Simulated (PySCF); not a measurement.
Input for PySCF: R-B3LYP/6-31G* on CH6Si (SMILES C[SiH3]).

```python
from pyscf import gto, scf, dft, mp
from pyscf.data.elements import chemcore

mol = gto.M(
    atom='''
    C    -1.41403313   -0.52140670    3.72084854
    Si    0.37569988   -0.05372470    3.43322321
    H    -1.48765797   -1.50302828    4.19279357
    H    -1.94880112   -0.55160050    2.77167484
    H    -1.90455939    0.20344069    4.37329635
    H     1.11370235   -0.00860146    4.72218568
    H     0.49657200    1.28411214    2.80366812
    H     1.06377708   -1.03762283    2.56147042
    ''',
    basis='6-31g*',
    cart=True,
    charge=0, spin=0, verbose=3, max_memory=1800)
mf = dft.RKS(mol, xc='b3lyp')
mf.conv_tol = 1e-8
mf.max_cycle = 100
mf.kernel()
if not mf.converged:
    mf = mf.newton().run(mf.mo_coeff, mf.mo_occ)
```

The log:

```
converged SCF energy = -331.210627270692
```

Self-consistency was reached.

Cost: roughly 4 core-seconds.
